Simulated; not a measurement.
Pulling on the N1–H2 bond and 2 like it together in NH3 (SMILES N) (multiplicity 1 held, fragments rigid). Energies count from the point at 1.014 Å.
Geometry at that point (charge 0, multiplicity 1):
| atom | x (Å) | y (Å) | z (Å) |
|---|---|---|---|
| N | 0.0004 | -0.0009 | 0.1116 |
| H | -0.5856 | -0.7374 | -0.2646 |
| H | -0.3489 | 0.8782 | -0.2523 |
| H | 0.9319 | -0.1345 | -0.2646 |

Restricted levels (R-, RO-) in cc, def2 and unpolarised 6-31G sets keep to the state of the molecule at rest. Active spaces are followed from a long bond inwards. Of the coupled-cluster curves, these end over 12 kcal/mol above U-CCSD(T), on another limit or by the restricted method's failure: R-CCSDT(Q)/cc-pVDZ. Curves can end on different states.

Correlated levels freeze the cores.

Run with Gaussian orbitals. Values without a source in brackets are computed.

Energies in eV.

```
R (Å)  R-HF/cc-pVDZ  R-SCS-MP2/cc-pVDZ  R-CCSDT(Q)/cc-pVDZ  CASSCF(6,6)/cc-pVDZ  FIC-MRCISD on CASSCF(6,6)/cc-pVDZ  FIC-MRCISD+Q on CASSCF(6,6)/cc-pVDZ
-----  ------------  -----------------  ------------------  -------------------  ---------------------------------  -----------------------------------
0.811          4.37               4.77                4.81                 4.84                               4.79                                 4.81
0.912          0.80               1.00                1.02                 1.06                               1.01                                 1.02
1.014          0.00               0.00                0.00                 0.00                               0.00                                 0.00
1.115          0.69               0.48                0.45                 0.39                               0.45                                 0.45
1.216          2.14               1.69                1.61                 1.48                               1.62                                 1.61
1.368          4.88               4.00                3.81                 3.56                               3.81                                 3.81
1.520          7.74               6.32                5.93                 5.57                               5.93                                 5.94
1.774         12.14               9.54                8.63                 8.05                               8.65                                 8.67
2.027         15.87              11.80               10.15                 9.42                              10.25                                10.29
2.331         19.53              12.91               14.78                10.07                              11.08                                11.14
2.737         23.22              12.61               27.76                10.29                              11.39                                11.45
3.243         26.43               9.71               44.18                10.35                              11.47                                11.54
```

Doubts at one or more of the structures used: a restricted determinant that unrestricted orbitals would lower (R-HF/cc-pVDZ, R-SCS-MP2/cc-pVDZ, R-CCSDT(Q)/cc-pVDZ); T1 above 0.05 (R-CCSDT(Q)/cc-pVDZ); other coupled-cluster roots lie near (R-CCSDT(Q)/cc-pVDZ).
